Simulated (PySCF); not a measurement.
The calculation used core-valence-separated Tamm–Dancoff BHandHLYP/aug-pcX-1 (pcseg-1 on H, def2-SVPD on S) in PySCF, non-relativistic, gas phase, PBE0-D3(BJ)/def2-SVP geometry. The energies are unshifted.

Main lines of an unknown, eV (oscillator strength): C K: 282.8 (0.054), 285.2 (0.046), 285.3 (0.069), 285.9 (0.008), 286.3 (0.026); F K: 686.0 (0.015), 686.3 (0.020), 687.7 (0.012), 688.0 (0.005), 688.8 (0.002). Listed: the first five lines at most of each edge with a tenth or more of its strongest line's intensity; roots within 0.03 eV on the same or equivalent atoms are summed. Only the lowest roots were sought, and the top ones are left out.

**Question.** Which candidate gives them?
A. `CS/C=C\F`
B. `C(C)(CF)=S`
C. `C[C@@]1(F)CS1`
D. `CSC(F)=C`

**Answer.** D. 

- `C=C(F)SC`: C K: 282.8 (0.054), 285.2 (0.046), 285.3 (0.069), 285.9 (0.008), 286.3 (0.026); F K: 686.0 (0.015), 686.3 (0.020), 687.7 (0.012), 688.0 (0.005), 688.8 (0.002). First C line listed at 282.8 eV, hole on the terminal =CH2 carbon (1s→π*); first F line listed at 686.0 eV, hole on the vinyl fluorine.
- `CS/C=C\F`: C K: 283.8 (0.061), 285.0 (0.067), 285.4 (0.046), 286.1 (0.036), 286.3 (0.016); F K: 686.2 (0.030), 687.4 (0.016). First C line listed at 283.8 eV, hole on the alkene CH carbon (1s→π*); first F line listed at 686.2 eV, hole on the vinyl fluorine.
- `C[C@@]1(F)CS1`: C K: 284.5 (0.054), 285.8 (0.012), 286.0 (0.013), 286.5 (0.030), 286.8 (0.062); F K: 685.7 (0.030), 686.8 (0.004), 687.0 (0.008), 687.7 (0.006). First C line listed at 284.5 eV, hole on the sp3 carbon bound to sulfur; first F line listed at 685.7 eV, hole on the alkyl fluorine.
- `CC(=S)CF`: C K: 282.0 (0.078), 286.7 (0.074), 287.1 (0.056), 287.6 (0.015), 288.5 (0.022); F K: 685.6 (0.026), 686.9 (0.014), 688.1 (0.006). First C line listed at 282.0 eV, hole on the thiocarbonyl carbon (1s→π*); first F line listed at 685.6 eV, hole on the alkyl fluorine.

One conformer each; other structures than these candidates weren't tested.

Shape of the structure used: `[CH2:1]=[C:2]([F:3])[S:4][CH3:5]`: C1–C2–S4–C5 -142°.

Run times: 4 timed runs behind this (inputs of 10 atoms) took 9 to 23 s of wall time each, on one thread of Arm Neoverse V1 (where recorded). Some hosts were shared with other jobs.
